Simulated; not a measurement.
Task: vertical energies of changing the electron count of C₃H₆O, SMILES CC(C)=O, with the program, Python API. Give the script and its output. Level of theory (for the species named): CAM-B3LYP, def2-SVPD basis, multiplicity 1.

```yaml
atoms:
  - { symbol: C, position_ang: [-0.7354, 0.9110, -0.5605] }
  - { symbol: C, position_ang: [0.2836, -0.2023, -0.5075] }
  - { symbol: C, position_ang: [0.5753, -0.7930, 0.8510] }
  - { symbol: O, position_ang: [0.8351, -0.6022, -1.5021] }
  - { symbol: H, position_ang: [-1.5541, 0.6057, -1.2101] }
  - { symbol: H, position_ang: [-1.1253, 1.1697, 0.4181] }
  - { symbol: H, position_ang: [-0.2773, 1.7871, -1.0157] }
  - { symbol: H, position_ang: [0.3443, -1.8569, 0.8280] }
  - { symbol: H, position_ang: [1.6413, -0.7030, 1.0526] }
  - { symbol: H, position_ang: [0.0125, -0.3160, 1.6463] }
```

`ip_c3h6o.py`
```python
# -*- coding: utf-8 -*-
import dft as az
from ase import Atoms


def energy_of(molecule, charge=0, unpaired=0):
    calc = molecule.calculation().basis(gaussian='def2-SVPD').functional('cam_b3lyp')
    if charge:
        calc = calc.charge(charge)
    if unpaired:
        calc = calc.spin('collinear', total=unpaired)
    return calc.run(threads=1, pin='off').report['free_energy_ev']


def main():
    atoms = Atoms(['C', 'C', 'C', 'O', 'H', 'H', 'H', 'H', 'H', 'H'], positions=[
        (-0.73544, 0.91098, -0.56049),
        (0.28356, -0.20231, -0.50755),
        (0.57534, -0.793, 0.85097),
        (0.83506, -0.60216, -1.50205),
        (-1.55415, 0.60567, -1.2101),
        (-1.12527, 1.16973, 0.41807),
        (-0.27729, 1.78709, -1.01572),
        (0.34435, -1.85694, 0.82798),
        (1.64134, -0.70301, 1.05264),
        (0.01249, -0.31605, 1.64626),
    ])
    mol = az.Crystal.molecule_from_ase(atoms)

    parent = energy_of(mol, 0, 0)
    cation = energy_of(mol, 1, 1)
    print(f'E(N)   = {parent:.5f} eV')
    print(f'E(N-1) = {cation:.5f} eV  (1 unpaired)')
    print(f'vertical ionisation energy {cation - parent:.3f} eV')
    anion = energy_of(mol, -1, 1)
    print(f'E(N+1) = {anion:.5f} eV  (1 unpaired)')
    print(f'vertical electron affinity {parent - anion:.3f} eV' + ('' if anion < parent else ' (unbound in this basis)'))
    print(f'fundamental gap IP - EA = {cation + anion - 2 * parent:.3f} eV')


if __name__ == '__main__':
    main()
```

```console
$ python ip_c3h6o.py
E(N)   = -5249.76468 eV
E(N-1) = -5239.97218 eV  (1 unpaired)
vertical ionisation energy 9.793 eV
E(N+1) = -5248.34164 eV  (1 unpaired)
vertical electron affinity -1.423 eV (unbound in this basis)
fundamental gap IP - EA = 11.216 eV
```

At this unrelaxed geometry removing an electron costs 9.79 eV and an added one is unbound in this basis (by 1.42 eV).

Total energies depend on the basis set; only differences at equal settings carry meaning. The geometry is a force-field or estimated start, not a minimum of this method, and the basis set is short of its limit. All parts are taken at fixed geometry, without zero-point energy. At an unrelaxed start these energies can be a whole eV from those at the minimum, and a small affinity can change sign. A negative electron affinity means that the anion is unbound here; its size hangs on the basis and tends to about zero as the basis grows, and so does its part in any gap built on it. Wall time of the script: 31 s on 1 thread of Arm Neoverse V1 (shared host), peak memory 0.54 GiB.
